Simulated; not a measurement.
# Wurtzite ZnO: surface energy of the (10-10) face (lowest termination tried) by level of theory

No measured value is used here.

```
level (code)     value (J/m²)
---------------  ------------
PBE             0.85
PBEsol    (withheld)
RPBE            0.68
r²SCAN          1.11
```

Task: Some entries are withheld; supply them.

Result: 
- PBEsol, value (J/m²): 1.00

Computed faces are unreconstructed. RPBE: the PAW data were made under another functional than the one run. Each level is taken at its own relaxed cell. The program's density-functional and Hartree–Fock values are scalar-relativistic unless marked +SOC, with PAW data made under PBE.
